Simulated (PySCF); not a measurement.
allene (C3H4), SMILES C=C=C. Heavy atoms are numbered as in [CH2:1]=[C:2]=[CH2:3]. Hydrogens are named by the atom that carries them.

The structure is a stationary point at PBE0-D3(BJ)/def2-TZVP.

These are B3LYP/def2-TZVPD in PySCF values and carry that method's errors.

Atomic charges (e), one atom of each kind:

```json
[
 {"atom": "C1 (CH2)", "IAO": "-0.37", "meta-Löwdin": "___"},
 {"atom": "C2", "IAO": "0.05", "meta-Löwdin": "___"},
 {"atom": "H on C1", "IAO": "0.17", "meta-Löwdin": "___"}
]
```

**Question.** Fill in the missing entries. (An estimate is asked for; the answer gives what the named calculation found.)

**Answer.** 
- C1 (CH2), meta-Löwdin: -0.31
- C2, meta-Löwdin: 0.05
- H on C1, meta-Löwdin: 0.14
